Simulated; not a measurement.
Ideal-gas functions of `N[SiH2][AlH2]` at 500 K and 1 bar, from a frequency run at PBE0-D4/def2-TZVP.

Molar mass 75.12 g/mol, point group C1 (symmetry number 1), electronic degeneracy 1, moments of inertia 33.444, 156.099, 182.965 u Å². Harmonic wavenumbers (cm⁻¹, unscaled): 95, 126, 198, 343, 374, 403, 438, 580, 709, 753, 776, 844, 920, 965, 1586, 1895, 1911, 2118, 2182, 3595, 3689.

Use S(trans) = R[1.5 ln M + 2.5 ln T − 1.1517]; rotational temperatures θ = 24.2544 K / I; S(rot) = R[ln(√π/σ · √(T³/θAθBθC)) + 1.5]; for each mode x = 1.438777 ν̃/T, S = R[x/(eˣ − 1) − ln(1 − e⁻ˣ)] and H = RT x/(eˣ − 1); 1 cm⁻¹ = 0.0119627 kJ/mol; R = 8.31446 J/(mol·K).

Q: By hand: the entropy, in J/(mol·K).

A: Translation 173.5. Rotation: θ = 0.7252, 0.1554, 0.1326 K, giving 112.2. Vibration, mode by mode: 19.12, 16.80, 13.10, 8.75, 8.09, 7.53, 6.92, 4.96, 3.69, 3.34, 3.17, 2.72, 2.29, 2.07, 0.49, 0.23, 0.22, 0.13, 0.11, 0.00, 0.00, in all 103.8. Electronic 0.0. Sum 389.5 J/(mol·K).

Q: By hand: H − E and G − E in kJ/mol, counted from the electronic energy.

A: Zero-point energy ½ × 24500 × 0.0119627 = 146.5; thermal vibration 27.4; translation, rotation and pV give 4 RT = 16.6. H − E = 190.5 kJ/mol, and G − E = 190.5 − 500 × 389.5/1000 = -4.2 kJ/mol.

Vibration gives 27 % of the entropy, 35.9 J/(mol·K) of it from the modes under 150 cm⁻¹: soft modes count most, and the harmonic formula is weakest for them. The sum counts one conformer and one mirror image; others add a mixing term.

Wall-clock times of runs on this molecule (9 atoms): PBE0-D4/def2-TZVP relaxation, 30 s; PBE0-D4/def2-TZVP vibrational analysis, 69 s. They ran on 2 threads of AMD EPYC 7B13. The hosts were shared, and the program was a development build.
